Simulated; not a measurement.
System: chalcopyrite AgAlS2. Method: PBE0 (PAW).

The input as run:

Input:
```yaml
crystal:
  lattice:
    - [-2.86, 2.86, 5.065]
    - [2.86, -2.86, 5.065]
    - [2.86, 2.86, -5.065]
  atoms:
    - { symbol: Al, position: [0.5, 0.5, 0.0] }
    - { symbol: Al, position: [0.25, 0.75, 0.5] }
    - { symbol: Ag, position: [0.0, 0.0, 0.0] }
    - { symbol: Ag, position: [0.75, 0.25, 0.5] }
    - { symbol: S, position: [0.875, 0.8372154506, 0.4622154506] }
    - { symbol: S, position: [0.1627845494, 0.625, 0.0377845494] }
    - { symbol: S, position: [0.375, 0.4127845494, 0.5377845494] }
    - { symbol: S, position: [0.5872154506, 0.125, 0.9622154506] }
basis:
  ecutwfc: 460
  ecutrho_ratio: 4
  xc_grid: 2
kpoints:
  mp_grid: { grid: [6, 6, 6] }
hamiltonian:
  xc: pbe0
  dispersion: none
  pseudopotentials: { kind: paw }
scf:
  occupations: { method: fermi_dirac, width: 0.01 }
  convergence: { dr2_threshold: 0.0000000008 }
output:
  forces: true
  stress: true
  eigenvalues: true
```

Output (set-up and result lines):

```
WARN output.stress: scf.exx.energy_threshold = 1e-6 eV is looser than the 8e-8 eV advised for a stress under a hybrid functional (1e-8 eV for each atom of the …
Crystal: 8 atoms, lattice volume = 165.719 Å³
Basis set: ecut = 460 eV, 3705 PW (Γ), exchange–correlation on 96×96×96 points (8 copies of the dense FFT grid, shifted against one another)
Bands: 42, of which v1, the nominal top of the filled ones, is band 34 counted from 1 (33 counted from 0)
Symmetry: 8 space group operations
Space group: I-42d (ITA 122), of the structure as read, at distance tolerance 5.5e-5 Å
k-points: 30 of 216 (time reversal used)
Functional: x = pbe(κ = 0.804, μ = 0.2195149727645171), c = pbe(β = 0.06672455060314922), warm-up for x = 0.75 pbe(κ = 0.804, μ = 0.2195149727645171) + 0.25 exact, c = pbe(β = 0.06672455060314922)
SCF iter   1: F=—  HF=-19870.395071 eV  |F-HF|=—  |Δ(HF+E_count)|=         —  Δρ=1.20e-3  dr2=1.37e-3
SCF iter   2: F=—  HF=-19870.394871 eV  |F-HF|=—  |Δ(HF+E_count)|=   2.00e-4  Δρ=5.10e-4  dr2=3.86e-4
  ...
Crystal: 8 atoms, lattice volume = 165.719 Å³
Initial density: handed on by an earlier stage of this run
Functional: x = 0.75 pbe(κ = 0.804, μ = 0.2195149727645171) + 0.25 exact, c = pbe(β = 0.06672455060314922)
Crystal: 8 atoms, lattice volume = 165.719 Å³
SCF iter   5: F=—  HF=-19880.473646 eV  |F-HF|=—  |Δ(HF+E_count)|=   3.35e-8  Δρ=1.14e-6  dr2=2.38e-9
SCF iter   6: F=-19880.473646 eV  HF=-19880.473646 eV  |F-HF|=2.55e-11  |Δ(HF+E_count)|=  7.68e-10  Δρ=1.45e-7  dr2=3.41e-10
SCF 3 converged in 6 iterations: F = -19880.473646 eV  dr2 = 3.41e-10
Free energy (F): -19880.473647 eV
Internal energy: -19880.473647 eV  (E = F + TS)
E sigma→0 (E₀):  -19880.473647 eV
Fermi energy:    7.570016 eV
--- Forces (eV/Å), atoms counted from 1 ---
  atom   1  Al     0.00000000    -0.00000000    -0.00000000
  atom   2  Al     0.00000000     0.00000000    -0.00000000
  atom   3  Ag     0.00000000     0.00000000    -0.00000000
  atom   4  Ag     0.00000000    -0.00000000     0.00000000
  atom   5  S     -0.44387637    -0.00000000    -0.00000000
  atom   6  S     -0.00000000     0.44387637     0.00000000
  atom   7  S      0.44387637     0.00000000     0.00000000
  atom   8  S      0.00000000    -0.44387637     0.00000000
--- Stress (GPa, compression-positive) ---
        1.431051       0.000000       0.000000
        0.000000       1.431051      -0.000000
        0.000000      -0.000000       2.038929
  P = ⅓ Tr σ = 1.6337 GPa (16.337 kbar)
```

The PAW data were made under PBE.

Note: cell and atoms aren't relaxed at this level (largest force component 0.44 eV/Å, pressure 1.6 GPa).

The result took around 13 core-minutes (rough).
